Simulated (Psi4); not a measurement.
# SO2 (sulfur dioxide) at CASSCF(6,6)/6-31G(d) (density fitting, density fitting for correlation, spherical functions, nat orbs yes, sweep point 4)

Aim: the energy change on altering one bond length of SO2 (sulfur dioxide) at CASSCF(6,6)/6-31G* (density fitting, density fitting for correlation, spherical functions, nat orbs yes, sweep point 4), from 2 runs. Input form: a Python script.

The calculation is run with Psi4 1.11.

2 further runs of the same task are left out: 2 that didn't finish.

## 1. The molecule

SO2: 3 atoms, total charge 0, spin state singlet. SMILES: `O=S=O`. The coordinates come from a PBE0-D4/def2-TZVP relaxation.

Bond lengths: O1–S2 1.431 Å, S2–O3 1.431 Å. Angles: O1–S2–O3 118.9°.

## 2. A single-point energy at CASSCF(6,6)/6-31G(d) (density fitting, density fitting for correlation, spherical functions, nat orbs yes, sweep point 4)

The input, run.py:

```python
import psi4

psi4.set_memory(1600000000)
psi4.set_num_threads(1)
psi4.core.set_output_file('output.dat', False)

molecule = psi4.geometry("""
O     -0.974420     0.645900    -0.459510
S      0.269520     0.357380     0.186790
O      0.704900    -1.003280     0.272720
symmetry c1
""")

psi4.set_options({
    'reference': 'rhf',
    'puream': True,
    'scf_type': 'df',
    'restricted_docc': [13],
    'active': [6],
    'mcscf_type': 'df',
    'mcscf_maxiter': 80,
    'mcscf_r_convergence': 0.0001,
    'mcscf_e_convergence': 1e-06,
    'nat_orbs': True,
})

e = psi4.energy('casscf/6-31G*')
print(f'casscf/6-31G* energy: {e:.10f} Eh')
for k, v in sorted(psi4.core.scalar_variables().items()):
    print(f'{k:45s} {v:18.10f}')
```

Started as:

```bash
python run.py
```

output.dat:

```text
[...]
  Running in c1 symmetry.
[...]
  Nuclear repulsion =  108.393821834018610
[...]
  Multiplicity = 1
[...]
  Nalpha       = 16
  Nbeta        = 16
[...]
    Number of basis functions: 46
[...]
   @DF-RHF iter   1:  -547.03882247103843   -1.30401e-01   1.18063e-02 ADIIS/DIIS
[...]
   @DF-RHF iter  12:  -547.16446680470722   -3.41061e-13   3.21390e-09 DIIS
[...]
    Orbital Energies [Eh]
    ---------------------
    Doubly Occupied:
       1A    -92.184142     2A    -20.627063     3A    -20.627033
       4A     -9.172351     5A     -6.854902     6A     -6.853949
       7A     -6.851520     8A     -1.506871     9A     -1.400463
      10A     -0.867448    11A     -0.694365    12A     -0.692867
      13A     -0.663749    14A     -0.534920    15A     -0.512029
      16A     -0.488831
[...]
   @DF-MCSCF Final Energy: -547.254523505900579
[...]
    Warning: Norm of correction (root 0) is < 1.0E-13
   @CI  1:     0   -547.254523505901   0.0000E+00   5.8397E-13 c
   ==> Energetics <==
    SCF energy =         -547.164466804707217
    Total MCSCF energy = -547.254523505900579
[...]
 Multipole Moments:
 ------------------------------------------------------------------------------------
     Multipole            Electronic (a.u.)      Nuclear  (a.u.)        Total (a.u.)
 ------------------------------------------------------------------------------------
 L = 1.  Multiply by 2.5417464519 to convert [e a0] to [Debye]
 Dipole X            :          0.4576431            0.0041056            0.4617487
 Dipole Y            :          0.5039891            0.0045215            0.5085106
 Dipole Z            :          0.0000000            0.0000000            0.0000000
 Magnitude           :                                                    0.6868732
[...]
```

The script printed:

```text
casscf/6-31G* energy: -547.2545235059 Eh
CI CORRELATION ENERGY                              -0.0900567012
CI ROOT 0 CORRELATION ENERGY                       -0.0900567012
CI ROOT 0 TOTAL ENERGY                           -547.2545235059
CI TOTAL ENERGY                                  -547.2545235059
CURRENT CORRELATION ENERGY                         -0.0900567012
CURRENT ENERGY                                   -547.2545235059
CURRENT REFERENCE ENERGY                         -547.1644668047
DD SOLVATION ENERGY                                 0.0000000000
DETCI AVG DVEC NORM                                 0.0000000000
FCI CORRELATION ENERGY                             -0.0900567012
FCI TOTAL ENERGY                                 -547.2545235059
HF KINETIC ENERGY                                 546.7139825407
HF POTENTIAL ENERGY                             -1093.8784493454
HF TOTAL ENERGY                                  -547.1644668047
HF VIRIAL RATIO                                     2.0008239853
MCSCF TOTAL ENERGY                               -547.2545235059
NUCLEAR REPULSION ENERGY                          108.3938218340
ONE-ELECTRON ENERGY                              -970.0515707194
PCM POLARIZATION ENERGY                             0.0000000000
PE ENERGY                                           0.0000000000
SCF ITERATION ENERGY                             -547.1644668047
SCF ITERATIONS                                     12.0000000000
SCF TOTAL ENERGY                                 -547.1644668047
TWO-ELECTRON ENERGY                               314.4932820806
```

It took 3.9 s on 1 thread of Intel Xeon at 2.70GHz, shared host; peak memory 0.2 GiB.

## 3. The distorted shape at the same level

The input, job.py:

```python
import psi4

psi4.set_memory('1600 MB')
psi4.set_num_threads(1)
psi4.set_output_file('output.dat', False)

molecule = psi4.geometry("""
0 1
O     -1.596390     0.790160    -0.782660
S      0.269520     0.357380     0.186790
O      0.704900    -1.003280     0.272720
units angstrom
symmetry c1
""")

options = {'basis': '6-31G*', 'puream': True, 'scf_type': 'df', 'restricted_docc': [13], 'active': [6], 'mcscf_type': 'df', 'mcscf_maxiter': 80, 'mcscf_r_convergence': 0.0001, 'mcscf_e_convergence': 1e-06, 'nat_orbs': True}
psi4.set_options(options)

E, wfn = psi4.energy("casscf", molecule=molecule, return_wfn=True)
print(f'casscf energy: {E:.10f} Eh')
```

Started as:

```bash
python job.py
```

output.dat:

```text
[...]
  Running in c1 symmetry.
[...]
  Nuclear repulsion =   89.794390198632897
[...]
  Multiplicity = 1
[...]
  Nalpha       = 16
  Nbeta        = 16
[...]
    Number of basis functions: 46
[...]
   @DF-RHF iter   1:  -546.49213090742728   -5.58249e-01   1.80291e-02 ADIIS/DIIS
[...]
   @DF-RHF iter  20:  -546.97018029030676   -6.82121e-13   2.49871e-09 DIIS
[...]
    Orbital Energies [Eh]
    ---------------------
    Doubly Occupied:
       1A    -92.142548     2A    -20.692271     3A    -20.612936
       4A     -9.143810     5A     -6.825000     6A     -6.824952
       7A     -6.820154     8A     -1.495820     9A     -1.195439
      10A     -0.917075    11A     -0.684303    12A     -0.670546
      13A     -0.620777    14A     -0.484637    15A     -0.480782
      16A     -0.409248
[...]
      Warning! Maxstep = 0.50, scaling to 0.50
   @DF-MCSCF  2:   -547.120473969488   -5.2364e-02  1.06e-02  0.00e+00   12    1  TS
[...]
   @DF-MCSCF Final Energy: -547.139267321849957
[...]
    Warning: Norm of correction (root 0) is < 1.0E-13
   @CI  1:     0   -547.139267321836   0.0000E+00   8.5255E-13 c
   ==> Energetics <==
    SCF energy =         -546.970180290306757
    Total MCSCF energy = -547.139267321849957
[...]
 Multipole Moments:
 ------------------------------------------------------------------------------------
     Multipole            Electronic (a.u.)      Nuclear  (a.u.)        Total (a.u.)
 ------------------------------------------------------------------------------------
 L = 1.  Multiply by 2.5417464519 to convert [e a0] to [Debye]
 Dipole X            :          0.4189508            0.0070468            0.4259976
 Dipole Y            :          0.6078882            0.0039131            0.6118013
 Dipole Z            :         -0.0000000           -0.0000000           -0.0000000
 Magnitude           :                                                    0.7455030
[...]
```

The script printed:

```text
casscf energy: -547.1392673218 Eh
```

It took 6 s on 1 thread of Intel Xeon at 2.70GHz, shared host; peak memory 0.2 GiB.

## 4. Summary of results

Level: CASSCF(6,6)/6-31G* (density fitting, density fitting for correlation, spherical functions, nat orbs yes, sweep point 4).

| quantity | value |
| --- | --- |
| first shape: total energy | -547.25452 Eh |
| first shape: dipole moment (correlated density) | 1.75 D |
| distorted shape: total energy | -547.13927 Eh |
| distorted shape: dipole moment (correlated density) | 1.89 D |
| energy change with the O1–S2 bond stretched from 1.431 to 2.147 Å | 3.136 eV |

What this shows: With the O1–S2 bond stretched from 1.431 to 2.147 Å the energy rises by 3.14 eV (72 kcal/mol). The first shape isn't relaxed at this level, so the change isn't measured from a minimum. 
